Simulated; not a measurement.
# Nudged elastic band run: C₄H₇FS

Input:

```yaml
crystal:
  periodic: [false, false, false]
  atoms:
    - { symbol: C, position_ang: [-1.032887, -1.283541, 0.914656] }
    - { symbol: C, position_ang: [0.230846, -0.895877, 0.663045] }
    - { symbol: C, position_ang: [0.692082, -0.308792, -0.650632] }
    - { symbol: C, position_ang: [0.157558, 1.100198, -0.93605] }
    - { symbol: F, position_ang: [-1.210085, 1.022993, -1.174057] }
    - { symbol: S, position_ang: [0.531411, 2.332361, 0.359528] }
    - { symbol: H, position_ang: [-1.822167, -1.197973, 0.150483] }
    - { symbol: H, position_ang: [-1.321232, -1.696428, 1.894141] }
    - { symbol: H, position_ang: [0.987868, -0.984913, 1.462919] }
    - { symbol: H, position_ang: [1.798452, -0.266868, -0.693619] }
    - { symbol: H, position_ang: [0.356698, -0.946346, -1.497815] }
    - { symbol: H, position_ang: [0.641149, 1.511043, -1.849887] }
    - { symbol: H, position_ang: [0.010707, 1.579443, 1.372089] }
basis:
  gaussian: { orbitals: def2-SVP }
hamiltonian:
  xc: pbe
  dispersion: d4
neb:
  order_check: false
  images: 5
  f_tol: 0.05
  max_iterations: 60
  final_atoms:
    - { symbol: C, position_ang: [-1.01706086, -1.74259177, 0.88226516] }
    - { symbol: C, position_ang: [-0.02083504, -0.87634497, 0.62882278] }
    - { symbol: C, position_ang: [0.37456984, -0.39835555, -0.74464161] }
    - { symbol: C, position_ang: [-0.1541664, 0.98141319, -1.09843329] }
    - { symbol: F, position_ang: [-1.52207181, 0.99928356, -1.02243806] }
    - { symbol: S, position_ang: [0.51003048, 2.39966359, -0.25320109] }
    - { symbol: H, position_ang: [-1.58065798, -2.2224822, 0.064642] }
    - { symbol: H, position_ang: [-1.30706761, -2.00469443, 1.91179793] }
    - { symbol: H, position_ang: [0.51345471, -0.40667694, 1.47583517] }
    - { symbol: H, position_ang: [1.48005094, -0.39100878, -0.86475077] }
    - { symbol: H, position_ang: [-0.03004201, -1.08771324, -1.51759561] }
    - { symbol: H, position_ang: [1.80227822, 2.17299979, -0.61763047] }
    - { symbol: H, position_ang: [0.97191753, 2.54180776, 1.17012886] }
  initial_path:
    images:
      - { positions_ang: [[-1.032887, -1.283541, 0.914656], [0.230846, -0.895877, 0.663045], [0.692082, -0.308792, -0.650632], [0.157558, 1.100198, -0.93605], [-1.210085, 1.022993, -1.174057], [0.531411, 2.332361, 0.359528], [-1.822167, -1.197973, 0.150483], [-1.321232, -1.696428, 1.894141], [0.987868, -0.984913, 1.462919], [1.798452, -0.266868, -0.693619], [0.356698, -0.946346, -1.497815], [0.641149, 1.511043, -1.849887], [0.010707, 1.579443, 1.372089]] }
      - { positions_ang: [[-0.99765631, -1.43929248, 0.92384397], [0.1543226, -0.87465823, 0.67248839], [0.58919123, -0.33005869, -0.66664608], [0.16841365, 1.10283996, -0.965774], [-1.2149966, 1.11529598, -1.10567295], [0.66986259, 2.32215253, 0.26269094], [-1.72740569, -1.51235438, 0.14397817], [-1.27531039, -1.79378597, 1.90830357], [0.84857439, -0.79358055, 1.50090951], [1.69667456, -0.36638672, -0.72396585], [0.20311696, -0.96132266, -1.46938175], [0.87271926, 1.73833742, -1.74694633], [0.03289375, 1.75811378, 1.28097341]] }
      - { positions_ang: [[-0.96242563, -1.59504396, 0.93303194], [0.0777992, -0.85343946, 0.68193177], [0.48630046, -0.35132538, -0.68266017], [0.17926929, 1.10548192, -0.99549799], [-1.21990821, 1.20759897, -1.0372889], [0.80831419, 2.31194407, 0.16585389], [-1.63264437, -1.82673576, 0.13747334], [-1.22938878, -1.89114394, 1.92246613], [0.70928078, -0.60224811, 1.53890002], [1.59489712, -0.46590544, -0.75431269], [0.04953593, -0.97629932, -1.4409485], [1.10428952, 1.96563184, -1.64400566], [0.0550805, 1.93678457, 1.18985782]] }
      - { positions_ang: [[-0.92719494, -1.75079544, 0.94221991], [0.0012758, -0.83222069, 0.69137516], [0.38340969, -0.37259207, -0.69867425], [0.19012494, 1.10812389, -1.02522199], [-1.22481981, 1.29990195, -0.96890485], [0.94676578, 2.3017356, 0.06901683], [-1.53788306, -2.14111715, 0.13096851], [-1.18346717, -1.98850191, 1.9366287], [0.56998717, -0.41091566, 1.57689053], [1.49311968, -0.56542416, -0.78465954], [-0.10404511, -0.99127598, -1.41251525], [1.33585978, 2.19292626, -1.54106498], [0.07726725, 2.11545535, 1.09874223]] }
      - { positions_ang: [[-0.95715025, -1.74806088, 0.92223499], [-0.00609448, -0.84692878, 0.67052437], [0.38046307, -0.3811799, -0.7139967], [0.07536116, 1.06588699, -1.04962576], [-1.32390381, 1.19969582, -0.98674925], [0.80118734, 2.33437827, -0.03838914], [-1.55214137, -2.16823883, 0.10885968], [-1.22466732, -1.99389942, 1.92835178], [0.55114302, -0.40950276, 1.54320541], [1.48876343, -0.5072857, -0.81135662], [-0.07937741, -1.02342173, -1.44754204], [1.49133259, 2.1862841, -1.23325348], [0.37548401, 2.25757282, 1.12253777]] }
      - { positions_ang: [[-0.98710555, -1.74532633, 0.90225008], [-0.01346476, -0.86163688, 0.64967357], [0.37751646, -0.38976772, -0.72931915], [-0.03940262, 1.02365009, -1.07402952], [-1.42298781, 1.09948969, -1.00459365], [0.65560891, 2.36702093, -0.14579512], [-1.56639967, -2.19536052, 0.08675084], [-1.26586746, -1.99929692, 1.92007486], [0.53229887, -0.40808985, 1.50952029], [1.48440718, -0.44914724, -0.8380537], [-0.05470971, -1.05556749, -1.48256883], [1.64680541, 2.17964194, -0.92544198], [0.67370077, 2.39969029, 1.14633332]] }
      - { positions_ang: [[-1.01706086, -1.74259177, 0.88226516], [-0.02083504, -0.87634497, 0.62882278], [0.37456984, -0.39835555, -0.74464161], [-0.1541664, 0.98141319, -1.09843329], [-1.52207181, 0.99928356, -1.02243806], [0.51003048, 2.39966359, -0.25320109], [-1.58065798, -2.2224822, 0.064642], [-1.30706761, -2.00469443, 1.91179793], [0.51345471, -0.40667694, 1.47583517], [1.48005094, -0.39100878, -0.86475077], [-0.03004201, -1.08771324, -1.51759561], [1.80227822, 2.17299979, -0.61763047], [0.97191753, 2.54180776, 1.17012886]] }
```

Run as:

```bash
$ dft run input.yaml --threads 2 --pin off --max-ram 3072MiB --backend cpu --events-out ev --progress --plain --runs-dir out
```

Output, in part (warnings, iteration lines, the closing report on the highest movable image, with atoms numbered from 0):

```
NEB end point (image 0): max|allowed force component| = 1.948e-2 eV/Å (the criterion of neb.relax_end_points is 1.000e-2)
NEB end point (image 6): max|allowed force component| = 9.920e-3 eV/Å (the criterion of neb.relax_end_points is 1.000e-2)
NEB iter   1: max|band force component| = 5.994e0 eV/Å  barrier→ = 4.9550 eV  barrier← = 1.9361 eV  Δτ_max = 0.2000 Å  (219 SCF iters)
NEB iter   2: max|band force component| = 2.849e0 eV/Å  barrier→ = 3.8937 eV  barrier← = 0.8748 eV  Δτ_max = 0.2000 Å  (177 SCF iters)
NEB iter   3: max|band force component| = 3.230e0 eV/Å  barrier→ = 3.5309 eV  barrier← = 0.5120 eV  Δτ_max = 0.1017 Å  (179 SCF iters)
NEB iter   4: max|band force component| = 1.573e0 eV/Å  barrier→ = 3.3993 eV  barrier← = 0.3804 eV  Δτ_max = 0.2000 Å  (155 SCF iters)
NEB iter   5: max|band force component| = 2.224e0 eV/Å  barrier→ = 3.3692 eV  barrier← = 0.3503 eV  Δτ_max = 0.0689 Å  (160 SCF iters)
NEB iter   6: max|band force component| = 9.681e-1 eV/Å  barrier→ = 3.3546 eV  barrier← = 0.3358 eV  Δτ_max = 0.0506 Å  (162 SCF iters)
NEB iter   7: max|band force component| = 1.008e0 eV/Å  barrier→ = 3.3502 eV  barrier← = 0.3313 eV  CI = image 5  Δτ_max = 0.0992 Å  (163 SCF iters)
NEB iter   8: max|band force component| = 1.049e0 eV/Å  barrier→ = 3.5538 eV  barrier← = 0.5349 eV  CI = image 5  Δτ_max = 0.0986 Å  (156 SCF iters)
NEB iter   9: max|band force component| = 9.330e-1 eV/Å  barrier→ = 3.7090 eV  barrier← = 0.6901 eV  CI = image 5  Δτ_max = 0.1972 Å  (160 SCF iters)
NEB iter  10: max|band force component| = 6.506e-1 eV/Å  barrier→ = 3.8077 eV  barrier← = 0.7889 eV  CI = image 5  Δτ_max = 0.1249 Å  (165 SCF iters)
NEB iter  11: max|band force component| = 3.829e-1 eV/Å  barrier→ = 3.7979 eV  barrier← = 0.7791 eV  CI = image 5  Δτ_max = 0.0750 Å  (159 SCF iters)
NEB iter  12: max|band force component| = 1.604e-1 eV/Å  barrier→ = 3.7904 eV  barrier← = 0.7715 eV  CI = image 5  Δτ_max = 0.0620 Å  (160 SCF iters)
NEB iter  13: max|band force component| = 1.600e-1 eV/Å  barrier→ = 3.7879 eV  barrier← = 0.7690 eV  CI = image 5  Δτ_max = 0.0245 Å  (161 SCF iters)
NEB iter  14: max|band force component| = 1.115e-1 eV/Å  barrier→ = 3.7853 eV  barrier← = 0.7664 eV  CI = image 5  Δτ_max = 0.0152 Å  (155 SCF iters)
NEB iter  15: max|band force component| = 6.829e-2 eV/Å  barrier→ = 3.7842 eV  barrier← = 0.7653 eV  CI = image 5  Δτ_max = 0.0207 Å  (153 SCF iters)
NEB iter  16: max|band force component| = 3.684e-2 eV/Å  barrier→ = 3.7833 eV  barrier← = 0.7644 eV  CI = image 5  Δτ_max = 0.0000 Å  (302 SCF iters)
Total energy: -17788.47671508 eV, -653.7144618164 hartree
Atom 0 at    -1.026174    -1.647253     0.875465 Å, force    -0.001402     0.000602     0.001134 eV/Å
Atom 1 at     0.050571    -0.873960     0.651991 Å, force    -0.000789     0.008957    -0.007243 eV/Å
Atom 2 at     0.468580    -0.366317    -0.705707 Å, force     0.009431    -0.012177     0.000075 eV/Å
Atom 3 at    -0.098325     1.010779    -1.030360 Å, force     0.011118     0.022378     0.025587 eV/Å
Atom 4 at    -1.465849     0.975849    -1.005270 Å, force     0.005423     0.001167    -0.004549 eV/Å
Atom 5 at     0.569440     2.404030    -0.133167 Å, force    -0.011821    -0.004473    -0.007423 eV/Å
Atom 6 at    -1.646359    -2.018703     0.042456 Å, force     0.000240    -0.005943     0.000749 eV/Å
Atom 7 at    -1.328895    -1.937335     1.893927 Å, force     0.000998    -0.004405     0.000223 eV/Å
Atom 8 at     0.637908    -0.509210     1.514655 Å, force    -0.002283     0.004164     0.000243 eV/Å
Atom 9 at     1.574625    -0.329943    -0.794053 Å, force     0.001159    -0.008659    -0.003613 eV/Å
Atom 10 at     0.106212    -1.054674    -1.499820 Å, force    -0.008520     0.003588     0.001758 eV/Å
Atom 11 at     1.437908     1.935340    -1.163410 Å, force     0.001821    -0.004449    -0.013358 eV/Å
Atom 12 at     0.740759     2.376699     1.368092 Å, force    -0.005373    -0.000751     0.006416 eV/Å
Dipole moment:     0.379663     0.018436     0.148083 e Å
```

The run converged. Neighbouring images differ by up to 1.9 eV, so the band resolves the path poorly. A vibrational analysis at the climbing image gives one clearly imaginary mode, 1216i cm⁻¹, and a faint second one (15i cm⁻¹) that may be numerical noise or a soft torsion: probably a first-order saddle point. The orbitals stay closed-shell, which can raise the energy where a bond breaks towards radicals; this wasn't checked here.

Final band (atoms are numbered from 1 in the order of the input):

```csv
image,path coordinate (Å),energy (eV),C4–H12 (Å),S6–H12 (Å)
0,0.00,0.00,1.11,2.36
1,0.59,0.00,1.11,2.36
2,1.18,0.01,1.11,2.35
3,1.77,0.33,1.12,2.13
4,2.36,2.23,1.30,1.73
5,2.95,3.78,1.80,1.43
6,3.83,3.02,2.34,1.36
```

Run time: 3 min on 2 threads of Arm Neoverse V2, on a shared host, peak memory 0.17 GiB.
